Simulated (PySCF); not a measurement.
# C2HCl2F (SMILES FC=C(Cl)Cl) at MP2/STO-3G

What is the vertical ionisation energy of C2HCl2F at MP2/STO-3G? Input form: a Python script.

The results are computed with PySCF 2.14.0.

### Step 1. The molecule

C2HCl2F has 6 atoms, charge 0, and is taken as a singlet. SMILES: `FC=C(Cl)Cl`. The shape is that of a GFN2-xTB optimisation.

Bond lengths: F1–C2 1.336 Å, C2–C3 1.329 Å, C3–Cl4 1.714 Å, C3–Cl5 1.714 Å, C2–H6 1.079 Å. Angles: F1–C2–C3 121.8°, C2–C3–Cl4 123.7°, C2–C3–Cl5 120.2°, Cl4–C3–Cl5 116.1°, F1–C2–H6 113.4°, C3–C2–H6 124.8°.

### Step 2. The energy at MP2/STO-3G

The input, run.py:

```python
# ctk1b6630
from pyscf import gto, scf, mp

system = gto.Mole()
system.atom = '''
F        0.377390      -1.455220       1.030310
C        0.337900      -0.177220       0.642990
C       -0.250130       0.193360      -0.490060
Cl      -1.011930      -0.900910      -1.567580
Cl      -0.276230       1.844560      -0.948520
H        0.823010       0.495430       1.332860
'''
system.verbose = 3
system.max_memory = 1860
system.basis = 'sto-3g'
system.spin = 0
system.build()

mf = scf.RHF(system)
mf.conv_tol = 1e-10
mf.kernel()
if not mf.converged:
    mf = mf.newton().run(mf.mo_coeff, mf.mo_occ)

pt = mp.MP2(mf, frozen=13).run()
e_final = pt.e_tot
print(f'total energy: {e_final:.8f} hartree')
```

Run with:

```
$ OMP_NUM_THREADS=1 python run.py
```

The log of the run:

```text
converged SCF energy = -1082.52123367193
E(RMP2) = -1082.67377868418  E_corr = -0.152545012249731
E(SCS-RMP2) = -1082.68114194599  E_corr = -0.159908274056909
total energy: -1082.67377868 hartree
```

It took 0.86 s on 1 thread of Arm Neoverse V1, shared host; peak memory 0.12 GiB.

### Step 3. The doublet cation

The input, input.py:

```python
from pyscf import gto, scf, mp

system = gto.M(
    atom='''
F        0.377390      -1.455220       1.030310
C        0.337900      -0.177220       0.642990
C       -0.250130       0.193360      -0.490060
Cl      -1.011930      -0.900910      -1.567580
Cl      -0.276230       1.844560      -0.948520
H        0.823010       0.495430       1.332860
''',
    charge=1,
    basis='sto-3g',
    verbose=4,
    max_memory=1860,
    spin=1,
)

mf = scf.UHF(system)
mf.conv_tol = 1e-10
mf.kernel()
if not mf.converged:
    mf = mf.newton().run(mf.mo_coeff, mf.mo_occ)

pt = mp.MP2(mf, frozen=13).run()
e_tot = pt.e_tot
print('E(%s) = %.9f' % ('MP2', e_tot))
```

Run with:

```
$ OMP_NUM_THREADS=1 python input.py
```

The log of the run:

```text
PySCF version 2.14.0

[INPUT] num. atoms = 6
[INPUT] num. electrons = 55
[INPUT] charge = 1
[INPUT] spin (= nelec alpha-beta = 2S) = 1
[INPUT] symmetry False subgroup None
[INPUT] Mole.unit = angstrom
[INPUT] Symbol           X                Y                Z      unit          X                Y                Z       unit  Magmom
[INPUT]  1 F      0.377390000000  -1.455220000000   1.030310000000 AA    0.713163742150  -2.749967250990   1.947003723401 Bohr   0.0
[INPUT]  2 C      0.337900000000  -0.177220000000   0.642990000000 AA    0.638538457491  -0.334897263795   1.215075000834 Bohr   0.0
[INPUT]  3 C     -0.250130000000   0.193360000000  -0.490060000000 AA   -0.472677195537   0.365397443446  -0.926079184604 Bohr   0.0
[INPUT]  4 Cl    -1.011930000000  -0.900910000000  -1.567580000000 AA   -1.912270557231  -1.702473162882  -2.962296878346 Bohr   0.0
[INPUT]  5 Cl    -0.276230000000   1.844560000000  -0.948520000000 AA   -0.521999047389   3.485713220328  -1.792443023672 Bohr   0.0
[INPUT]  6 H      0.823010000000   0.495430000000   1.332860000000 AA    1.555263497778   0.936227013893   2.518740362388 Bohr   0.0

nuclear repulsion = 264.118212555583
number of shells = 20
number of NR pGTOs = 102
number of NR cGTOs = 34
basis = sto-3g
ecp = {}

******** <class 'pyscf.scf.uhf.UHF'> ********
method = UHF
initial guess = minao
damping factor = 0
level_shift factor = 0
DIIS = <class 'pyscf.scf.diis.CDIIS'>
diis_start_cycle = 1
diis_space = 8
diis_damp = 0
SCF conv_tol = 1e-10
SCF conv_tol_grad = None
SCF max_cycles = 50
direct_scf = True
direct_scf_tol = 1e-13
number electrons alpha = 28  beta = 27
Set gradient conv threshold to 1e-05
init E= -1082.81658989216
[... the frontier-level lines of each cycle are left out ...]

cycle= 1 E= -1081.94682763629  delta_E= 0.87  |g|= 0.585  |ddm|= 2.43
cycle= 2 E= -1082.12593442433  delta_E= -0.179  |g|= 0.394  |ddm|= 1.38
cycle= 3 E= -1082.22377221396  delta_E= -0.0978  |g|= 0.0359  |ddm|= 0.538
cycle= 4 E= -1082.22570965458  delta_E= -0.00194  |g|= 0.0106  |ddm|= 0.0971
cycle= 5 E= -1082.22593917935  delta_E= -0.00023  |g|= 0.00514  |ddm|= 0.0308
cycle= 6 E= -1082.22601063761  delta_E= -7.15e-05  |g|= 0.00264  |ddm|= 0.0181
cycle= 7 E= -1082.22603883346  delta_E= -2.82e-05  |g|= 0.00138  |ddm|= 0.0136
cycle= 8 E= -1082.22604772417  delta_E= -8.89e-06  |g|= 0.000495  |ddm|= 0.00965
cycle= 9 E= -1082.22604869909  delta_E= -9.75e-07  |g|= 0.000288  |ddm|= 0.00326
cycle= 10 E= -1082.2260490774  delta_E= -3.78e-07  |g|= 0.000116  |ddm|= 0.00201
cycle= 11 E= -1082.22604914265  delta_E= -6.52e-08  |g|= 4.26e-05  |ddm|= 0.000973
cycle= 12 E= -1082.22604914893  delta_E= -6.28e-09  |g|= 2.45e-05  |ddm|= 0.000202
cycle= 13 E= -1082.22604915126  delta_E= -2.33e-09  |g|= 1.4e-05  |ddm|= 0.000134
cycle= 14 E= -1082.22604915196  delta_E= -7e-10  |g|= 5.32e-06  |ddm|= 8.18e-05
cycle= 15 E= -1082.22604915209  delta_E= -1.26e-10  |g|= 2.18e-06  |ddm|= 3.25e-05
cycle= 16 E= -1082.22604915211  delta_E= -2.18e-11  |g|= 8.45e-07  |ddm|= 1.39e-05
Extra cycle  E= -1082.22604915211  delta_E= -2.73e-12  |g|= 5.4e-07  |ddm|= 1.93e-06
converged SCF energy = -1082.22604915211  <S^2> = 0.75429416  2S+1 = 2.0042896

******** <class 'pyscf.mp.ump2.UMP2'> ********
nocc = (np.int64(15), np.int64(14)), nmo = (21, 21)
frozen orbitals 13
E(UMP2) = -1082.38941194081  E_corr = -0.163362788698771
E(SCS-UMP2) = -1082.39030127591  E_corr = -0.164252123798982
E_corr(same-spin) = -0.0366729491994732
E_corr(oppo-spin) = -0.126689839499298
E(MP2) = -1082.389411941
```

It took 0.92 s on 1 thread of Arm Neoverse V1, shared host; peak memory 0.12 GiB.

### Step 4. Outcome

Level: MP2/STO-3G, 13 core orbitals frozen.

```
                                                                  quantity           value
                                             singlet C2HCl2F: total energy  -1082.67378 Eh
                     singlet C2HCl2F: dipole moment (Hartree–Fock density)          1.95 D
                      singlet C2HCl2F: HOMO energy (Hartree–Fock orbitals)        -8.63 eV
                      singlet C2HCl2F: LUMO energy (Hartree–Fock orbitals)         6.80 eV
                    singlet C2HCl2F: HOMO–LUMO gap (Hartree–Fock orbitals)        15.42 eV
             singlet C2HCl2F: correlation energy (13 core orbitals frozen)      -152.5 mEh
                                              doublet cation: total energy  -1082.38941 Eh
doublet cation: HOMO energy (Hartree–Fock orbitals) (highest over α and β)       -17.25 eV
 doublet cation: LUMO energy (Hartree–Fock orbitals) (lowest over α and β)        -7.28 eV
              doublet cation: correlation energy (13 core orbitals frozen)      -163.4 mEh
                         doublet cation: ⟨S²⟩ of the reference determinant           0.754
                        vertical ionisation energy (to the doublet cation)        7.738 eV
```

In words: The vertical ionisation energy comes to 7.74 eV (747 kJ/mol). In a minimal basis such a difference can be off by several eV, whatever the method.
